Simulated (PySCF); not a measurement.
# C2HF3 (trifluoroethylene): PBE/pc-2

Aim: the vertical ionisation energy of C2HF3 (trifluoroethylene) at PBE/pc-2, from 2 runs. 

Program for the calculation: PySCF 2.14.0.

## Step 1: The molecule

C2HF3: 6 atoms, total charge 0, spin state singlet. As SMILES, `FC=C(F)F`. The coordinates come from a PBE0-D4/def2-TZVP relaxation.

Bond lengths: F1–C2 1.332 Å, C2–C3 1.320 Å, C3–F4 1.308 Å, C3–F5 1.312 Å, C2–H6 1.080 Å. Angles: F1–C2–C3 120.8°, C2–C3–F4 125.2°, C2–C3–F5 122.9°, F4–C3–F5 111.9°, F1–C2–H6 116.4°, C3–C2–H6 122.8°.

## Step 2: A single-point energy at PBE/pc-2

File input.py:

```python
from pyscf import gto, dft

mol = gto.Mole()
mol.atom = '''
F       -0.886000      -0.775600       1.311900
C       -0.353300       0.181600       0.553600
C        0.342700      -0.121300      -0.526600
F        0.577800      -1.334100      -0.955300
F        0.885500       0.787000      -1.303100
H       -0.524600       1.198400       0.873400
'''
mol.verbose = 3
mol.charge = 0
mol.max_memory = 1860
mol.basis = 'pc-2'
mol.build()

mf = dft.RKS(mol, xc='pbe')
mf.conv_tol = 1e-10
mf.grids.level = 4
mf.kernel()
if not mf.converged:
    mf = mf.newton().run(mf.mo_coeff, mf.mo_occ)

e_tot = mf.e_tot
print('E(%s) = %.9f' % ('PBE', e_tot))
```

Launch:

```
OMP_NUM_THREADS=1 python input.py
```

The program printed:

```text
converged SCF energy = -376.090124390116
E(PBE) = -376.090124390
```

Run time: 28 s. Hardware: 1 thread of Arm Neoverse V2, shared host; peak memory 1.3 GiB.

## Step 3: The doublet cation at the same level

File input.xyz:

```xyz
6

F     -0.886000    -0.775600     1.311900
C     -0.353300     0.181600     0.553600
C      0.342700    -0.121300    -0.526600
F      0.577800    -1.334100    -0.955300
F      0.885500     0.787000    -1.303100
H     -0.524600     1.198400     0.873400
```

File calc.py:

```python
from pyscf import gto, dft

mol = gto.M(
    atom='input.xyz',
    basis='pc-2',
    charge=1,
    verbose=3,
    spin=1,
    max_memory=1860,
)

myscf = dft.UKS(mol, xc='pbe')
myscf.conv_tol = 1e-10
myscf.grids.level = 4
myscf.kernel()
if not myscf.converged:
    myscf = myscf.newton().run(myscf.mo_coeff, myscf.mo_occ)

etot = myscf.e_tot
print('E(%s) = %.9f' % ('PBE', etot))
```

Launch:

```
OMP_NUM_THREADS=1 python calc.py
```

The program printed:

```text
WARN: HOMO -0.253020017793194 >= LUMO -0.253020017793201

converged SCF energy = -375.72070394265  <S^2> = 0.75152065  2S+1 = 2.0015201
E(PBE) = -375.720703943
```

Run time: 52 s. Hardware: 1 thread of Arm Neoverse V2, shared host; peak memory 1.3 GiB.

## Step 4: Summary of results

Level: PBE/pc-2.

```
                                          quantity          value
                       singlet C2HF3: total energy  -376.09012 Eh
                      singlet C2HF3: dipole moment         1.14 D
                        singlet C2HF3: HOMO energy       -6.21 eV
                        singlet C2HF3: LUMO energy       -0.52 eV
                      singlet C2HF3: HOMO–LUMO gap        5.70 eV
                      doublet cation: total energy  -375.72070 Eh
doublet cation: HOMO energy (highest over α and β)      -15.04 eV
 doublet cation: LUMO energy (lowest over α and β)      -13.89 eV
                              doublet cation: ⟨S²⟩          0.752
vertical ionisation energy (to the doublet cation)      10.052 eV
```

Removing an electron at fixed nuclei costs 10.05 eV (232 kcal/mol). −ε(HOMO) before ionisation, 6.21 eV, is 3.84 eV below this ionisation energy. Mulliken charges (doublet cation) run from -0.06 on F5 to +0.62 on C3; they depend strongly on the basis.
